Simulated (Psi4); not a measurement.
# C2H7Al (SMILES [CH3][AlH][CH3]), step by step

Aim: a structure relaxation (TPSSh-D3(BJ)/def2-SVP), then vibrational wavenumbers of C2H7Al. 

The calculation is run with Psi4 1.11.

### Step 1. The structure to begin with

The species is C2H7Al (10 atoms), meant as a singlet with charge 0. As SMILES, `[CH3][AlH][CH3]`. The coordinates come from a PBE0-D4/def2-TZVP relaxation. The run starts from this shape.

Bond lengths: C1–Al2 1.954 Å, Al2–C3 1.954 Å, C1–H4 1.095 Å, C1–H5 1.092 Å, C1–H6 1.096 Å, Al2–H7 1.595 Å, C3–H8 1.093 Å, C3–H9 1.095 Å, C3–H10 1.096 Å. Some angles: C1–Al2–C3 121.2°, C1–Al2–H7 120.2°, C3–Al2–H7 118.5°, Al2–C1–H4 111.1°, Al2–C1–H5 113.4°, Al2–C1–H6 110.4°, Al2–C3–H8 113.4°, Al2–C3–H9 111.0°, Al2–C3–H10 110.5°, H4–C1–H5 108.0°.

### Step 2. A structure relaxation at TPSSh-D3(BJ)/def2-SVP (density fitting) (run 1)

File job.dat:

```
memory 1600 mb

molecule m {
  0 1
  C     -1.219100     0.923600    -0.783300
  Al     0.496800     0.021800    -0.536400
  C      0.903900    -0.949000     1.109700
  H     -2.054000     0.233200    -0.621200
  H     -1.337000     1.368500    -1.773800
  H     -1.340300     1.723700    -0.043600
  H      1.605700     0.078800    -1.681200
  H      0.069000    -0.980000     1.814000
  H      1.201900    -1.980900     0.894300
  H      1.756300    -0.490900     1.624500
}

set globals {
  basis        def2-SVP
  reference    rks
  geom_maxiter 60
}

opt('tpssh-d3(bj)')
```

On the command line:

```console
$ psi4 job.dat job.out -n 1
```

job.out:

```text
Psi4 1.11 release

gradient() will perform analytic gradient computation.

   => Loading Basis Set <=

    Name: DEF2-SVP
    Role: ORBITAL
    Keyword: BASIS

   => TPSSH-D3(BJ): Empirical Dispersion <=

        s6 =       1.000000
        s8 =       2.238200
        a1 =       0.452900
        a2 =       4.655000

         ---------------------------------------------------------
                                   SCF
                              RKS Reference
                        1 Threads,   1525 MiB Core
         ---------------------------------------------------------

  ==> Geometry <==

    Molecular point group: c1
    Full point group: C1

    Geometry (in Angstrom), charge = 0, multiplicity = 1:

       Center              X                  Y                   Z               Mass
    ------------   -----------------  -----------------  -----------------  -----------------
         C           -1.383184479911     0.919543486876    -0.605111037497    12.000000000000
         AL           0.332715520089     0.017743486876    -0.358211037497    26.981538530000
         C            0.739815520089    -0.953056513124     1.287888962503    12.000000000000
[... 6 lines of this table left out ...]
         H            1.592215520089    -0.494956513124     1.802688962503     1.007825032230

  Running in c1 symmetry.

  Rotational constants: A =      0.69347  B =      0.17035  C =      0.14396 [cm^-1]
  Rotational constants: A =  20789.60125  B =   5106.83931  C =   4315.86848 [MHz]
  Nuclear repulsion =   96.450436935966493

  Charge       = 0
  Multiplicity = 1
  Electrons    = 32
  Nalpha       = 16
  Nbeta        = 16

  ==> Algorithm <==

  SCF Algorithm Type is DF.
  DIIS enabled.
  MOM disabled.
  Fractional occupation disabled.
  Guess Type is SAD.
  Energy threshold   = 1.00e-08
  Density threshold  = 1.00e-08
  Integral threshold = 1.00e-12

  ==> Primary Basis <==

  Basis Set: DEF2-SVP
    Blend: DEF2-SVP
    Number of shells: 41
    Number of basis functions: 81
    Number of Cartesian functions: 84
    Spherical Harmonics?: true
    Max angular momentum: 2

  ==> DFT Potential <==

   => LibXC <=

    Version 7.1.2

   => Composite Functional: TPSSH-D3BJ2B <=

    TPSSh-d3bj2b Hyb-GGA Exchange-Correlation Functional

    Deriv               =              1
    GGA                 =           TRUE
    Meta                =           TRUE

    Exchange Hybrid     =           TRUE
    MP2 Hybrid          =          FALSE

   => Exchange Functionals <=

    0.9000   Tao, Perdew, Staroverov & Scuseria

   => Exact (HF) Exchange <=

    0.1000               HF

   => Correlation Functionals <=

    1.0000   Tao, Perdew, Staroverov & Scuseria

   => LibXC Density Thresholds  <==

    XC_HYB_MGGA_XC_TPSSH:  1.00E-15

   => Molecular Quadrature <=

    Radial Scheme          =       TREUTLER
    Pruning Scheme         =           NONE
    Nuclear Scheme         =       TREUTLER

    Blocking Scheme        =         OCTREE
    BS radius alpha        =              1
    Pruning alpha          =              1
    Radial Points          =             75
    Spherical Points       =            302
    Total Points           =         216994
    Total Blocks           =           1660
    Max Points             =            256
    Max Functions          =             81
    Weights Tolerance      =       1.00E-15

   => Loading Basis Set <=

    Name: (DEF2-SVP AUX)
    Role: JKFIT
    Keyword: DF_BASIS_SCF

  ==> Integral Setup <==

  DFHelper Memory: AOs need 0.022 GiB; user supplied 0.141 GiB.
  SCF_SUBTYPE=INCORE selected. In-core MEM_DF algorithm will be used.
  Using in-core AOs.

  ==> MemDFJK: Density-Fitted J/K Matrices <==

    J tasked:                   Yes
    K tasked:                   Yes
    wK tasked:                   No
    Memory [MiB]:               144
    Algorithm:                 Core
    Schwarz Cutoff:           1E-12
    Mask sparsity (%):       1.1584
    Fitting Condition:        1E-10

   => Auxiliary Basis Set <=

  Basis Set: (DEF2-SVP AUX)
    Blend: DEF2-UNIVERSAL-JKFIT
    Number of shells: 130
    Number of basis functions: 404
    Number of Cartesian functions: 473
    Spherical Harmonics?: true
    Max angular momentum: 4

  Cached 100.0% of DFT collocation blocks in 0.976 [GiB].

  Minimum eigenvalue in the overlap matrix is 1.3783267751E-02.
  Reciprocal condition number of the overlap matrix is 2.5380984686E-03.
    Using symmetric orthogonalization.

  ==> Pre-Iterations <==

  SCF Guess: Superposition of Atomic Densities via on-the-fly atomic UHF (no occupation information).

   -------------------------
    Irrep   Nso     Nmo
   -------------------------
     A         81      81
   -------------------------
    Total      81      81
   -------------------------

  ==> Iterations <==

                           Total Energy        Delta E     RMS |[F,P]|

[... 2 lines left out ...]
   @DF-RKS iter   2:  -321.91400680627453    3.32809e-01   1.38947e-02 ADIIS/DIIS
[... 2 lines left out ...]
   @DF-RKS iter   5:  -322.75130571813111   -2.42895e-04   3.27174e-05 DIIS
[... 2 lines left out ...]
   @DF-RKS iter   8:  -322.75130989475514   -1.49686e-07   3.25268e-07 DIIS
[... 2 lines left out ...]
   @DF-RKS iter  11:  -322.75130989527355   -1.13687e-13   1.40595e-09 DIIS
[... 33 lines left out ...]
  @DF-RKS Final Energy:  -322.75130989527355
[... 5 lines left out ...]
    Two-Electron Energy =                 245.1603432755752863
[... 2 lines left out ...]
    VV10 Nonlocal Energy =                  0.0000000000000000
[... 16 lines left out ...]
 Dipole Y            :          0.0778188           -0.0876992           -0.0098804
[... 122 lines left out ...]
	                                 ==> Convergence Check <==
[... 8 lines left out ...]
	  Convergence Criteria     1.00e-06 *    3.00e-04 *             o    1.20e-03 *             o~
[... 139 lines left out ...]
   @DF-RKS iter   0:  -322.73187734708665   -3.22732e+02   4.82245e-04
[... 2 lines left out ...]
   @DF-RKS iter   3:  -322.75182033999823   -7.41266e-05   5.61770e-06 DIIS
[... 2 lines left out ...]
   @DF-RKS iter   6:  -322.75182052913044   -1.65414e-10   5.50032e-08 DIIS
[... 2 lines left out ...]
  Energy and wave function converged.
[... 16 lines left out ...]
    Nuclear Repulsion Energy =             95.7463337319017000
[... 2 lines left out ...]
    DFT Exchange-Correlation Energy =     -29.0292948495611114
[... 2 lines left out ...]
    Total Energy =                       -322.7518205291427194
[... 16 lines left out ...]
 Dipole Z            :         -1.5310923            1.7252426            0.1941502
[... 92 lines left out ...]
	Measures of convergence in internal coordinates in au.
[... 76 lines left out ...]
    Weights Tolerance      =       1.00E-15
[... 22 lines left out ...]
   @DF-RKS iter   1:  -322.75182347830787   -2.67376e-04   4.83499e-06 DIIS
[... 2 lines left out ...]
   @DF-RKS iter   4:  -322.75182357823377   -2.51816e-09   2.15692e-07 DIIS
[... 2 lines left out ...]
  Energy and wave function converged.
[... 16 lines left out ...]
    Nuclear Repulsion Energy =             95.7138239564765030
[... 2 lines left out ...]
    DFT Exchange-Correlation Energy =     -29.0289620341785799
[... 2 lines left out ...]
    Total Energy =                       -322.7518235784114609
[... 16 lines left out ...]
 Dipole Z            :         -1.5312701            1.7254321            0.1941620
[... 92 lines left out ...]
	Measures of convergence in internal coordinates in au.
[... 76 lines left out ...]
    Weights Tolerance      =       1.00E-15
[... 33 lines left out ...]
   @DF-RKS iter   1:  -322.75182338140087    6.42521e-05   3.49600e-06 DIIS
[... 2 lines left out ...]
   @DF-RKS iter   4:  -322.75182343295313   -1.40176e-09   1.74526e-07 DIIS
[... 2 lines left out ...]
  Energy and wave function converged.
[... 18 lines left out ...]
    Virtual:

      17A     -0.041377    18A      0.022861    19A      0.059430
      20A      0.101169    21A      0.120715    22A      0.130187
      23A      0.132686    24A      0.138290    25A      0.143314
[... 18 lines of this table left out ...]
      80A      2.954230    81A      2.961363

    Final Occupation by Irrep:
              A
    DOCC [    16 ]
    NA   [    16 ]
    NB   [    16 ]

  @DF-RKS Final Energy:  -322.75182343307193

   => Energetics <=

    Nuclear Repulsion Energy =             95.7089158878713420
    One-Electron Energy =                -633.8232027931082939
    Two-Electron Energy =                 244.3976977716884846
    DFT Exchange-Correlation Energy =     -29.0290821519927142
    Empirical Dispersion Energy =          -0.0061521475307565
    VV10 Nonlocal Energy =                  0.0000000000000000
    Total Energy =                       -322.7518234330718769

Computation Completed

Properties will be evaluated at   0.000000,   0.000000,   0.000000 [a0]

Properties computed using the SCF density matrix

 Multipole Moments:

 ------------------------------------------------------------------------------------
     Multipole            Electronic (a.u.)      Nuclear  (a.u.)        Total (a.u.)
 ------------------------------------------------------------------------------------

 L = 1.  Multiply by 2.5417464519 to convert [e a0] to [Debye]
 Dipole X            :          1.3129484           -1.5012151           -0.1882667
 Dipole Y            :          0.0718242           -0.0853362           -0.0135119
 Dipole Z            :         -1.5450699            1.7355527            0.1904828
 Magnitude           :                                                    0.2681616

 ------------------------------------------------------------------------------------

	total time  =          8 seconds =       0.13 minutes

         ------------------------------------------------------------
                                   SCF GRAD
         ------------------------------------------------------------

  ==> Geometry <==

    Molecular point group: c1
    Full point group: C1

    Geometry (in Angstrom), charge = 0, multiplicity = 1:

       Center              X                  Y                   Z               Mass
    ------------   -----------------  -----------------  -----------------  -----------------
         C           -1.393086155587     0.926416705333    -0.610864725247    12.000000000000
         AL           0.335188145983     0.017491761419    -0.361191046953    26.981538530000
         C            0.746069275171    -0.959554518155     1.297514893470    12.000000000000
[... 6 lines of this table left out ...]
         H            1.609691282849    -0.504105587876     1.817765465613     1.007825032230

  Nuclear repulsion =   95.708915887871342

   => Molecular Quadrature <=

    Radial Scheme          =       TREUTLER
    Pruning Scheme         =           NONE
    Nuclear Scheme         =       TREUTLER

    Blocking Scheme        =         OCTREE
    BS radius alpha        =              1
    Pruning alpha          =              1
    Radial Points          =             75
    Spherical Points       =            302
    Total Points           =         217077
    Total Blocks           =           1651
    Max Points             =            256
    Max Functions          =             81
    Weights Tolerance      =       1.00E-15

  -Total Gradient:
     Atom            X                  Y                   Z
    ------   -----------------  -----------------  -----------------
       1       -0.000001029702     0.000139009406    -0.000000976186
       2        0.000008573640    -0.000262976196    -0.000252545561
       3        0.000060868596     0.000012751232     0.000077829979
[... 6 lines of this table left out ...]
      10       -0.000044157912    -0.000045317312     0.000041625214

	total time  =          2 seconds =       0.03 minutes

    			-----------------------------------------

    			 OPTKING 3.0: for geometry optimizations

    			        with contributions from

    			-----------------------------------------

	                            ===> Fragment 1 <==

	 Z (Atomic Numbers)          Masses                          Geom
	       6.000000            12.000000         -2.63255130  1.75067385 -1.15436703
	      13.000000            26.981539          0.63341380  0.03305464 -0.68255216
	       6.000000            12.000000          1.40986660 -1.81329524  2.45194779
[... 6 lines of this table left out ...]
	       1.000000             1.007825          3.04187567 -0.95262150  3.43507889

	 - Coordinate -           - BOHR/RAD -       - ANG/DEG -
	 R(1,2)           =         3.720128           1.968607
	 R(1,4)           =         2.089658           1.105799
	 R(1,5)           =         2.083397           1.102486
[... 32 lines of this table left out ...]
	 D(7,2,3,10)      =         1.071938          61.417515

	        --- Internal Coordinate Step in ANG or DEG, aJ/ANG or AJ/DEG ---
	-------------------------------------------------------------------------------
	           Coordinate      Previous         Force          Change          New
	           ----------      --------        ------          ------        ------
	               R(1,2)       1.96861       -0.00095       -0.00032       1.96829
	               R(1,4)       1.10580        0.00050        0.00006       1.10586
	               R(1,5)       1.10249        0.00072        0.00011       1.10259
[... 32 lines of this table left out ...]
	          D(7,2,3,10)      61.41752        0.00000        0.10797      61.52548
	-------------------------------------------------------------------------------

	                                 ==> Convergence Check <==

	Measures of convergence in internal coordinates in au.

	Criteria marked as inactive (o), active & met (*), and active & unmet ( ).

	----------------------------------------------------------------------------------------------
	   Step    Total Energy     Delta E     Max Force     RMS Force      Max Disp      RMS Disp
	----------------------------------------------------------------------------------------------
	  Convergence Criteria     1.00e-06 *    3.00e-04 *             o    1.20e-03 *             o
	----------------------------------------------------------------------------------------------
	     4    -322.75182343    1.45e-07 *    1.15e-04 *    5.65e-05 o    4.28e-03      1.88e-03 o  ~
	----------------------------------------------------------------------------------------------

Next Geometry in Ang
	Fragment 1 (Ang)

	    C  -1.3929380337   0.9262640261  -0.6106543825
	   Al   0.3363148136   0.0202289879  -0.3597671287
	    C   0.7458896811  -0.9592478251   1.2974613273
[... 6 lines of this table left out ...]
	    H   1.6105125395  -0.5056827689   1.8178086174

    Final optimized geometry and variables:
    Molecular point group: c1
    Full point group: C1

    Geometry (in Angstrom), charge = 0, multiplicity = 1:

    C           -1.393086155587     0.926416705333    -0.610864725247
    AL           0.335188145983     0.017491761419    -0.361191046953
    C            0.746069275171    -0.959554518155     1.297514893470
[... 6 lines of this table left out ...]
    H            1.609691282849    -0.504105587876     1.817765465613

    Psi4 run time: 0:00:53.31

[set-up sections that repeat, and orbital energies of the middle runs, are left out above]
```

The script printed:

```text
Optimizer: Optimization complete!
```

It took 55 s on 1 thread of Intel Xeon Platinum 8375C at 2.90GHz (Ice Lake), shared host; peak memory 1.3 GiB.

Step by step:

```
step  energy from the first frame kept (eV)  largest force (eV/Å)
   0                                 0.0000                0.3499
   1                                -0.0139                0.0244
   2                                -0.0140                0.0137
   3                                -0.0140                0.0188
```

After the run. Bond lengths: C1–Al2 1.969 Å, Al2–C3 1.968 Å, C1–H4 1.106 Å, C1–H5 1.102 Å, C1–H6 1.107 Å, Al2–H7 1.593 Å, C3–H8 1.103 Å, C3–H9 1.106 Å, C3–H10 1.106 Å. Some angles: C1–Al2–C3 121.3°, C1–Al2–H7 120.3°, C3–Al2–H7 118.4°, Al2–C1–H4 111.3°, Al2–C1–H5 113.8°, Al2–C1–H6 110.6°, Al2–C3–H8 113.7°, Al2–C3–H9 111.2°, Al2–C3–H10 110.8°, H4–C1–H5 107.7°.

[end of part 1 of 2]
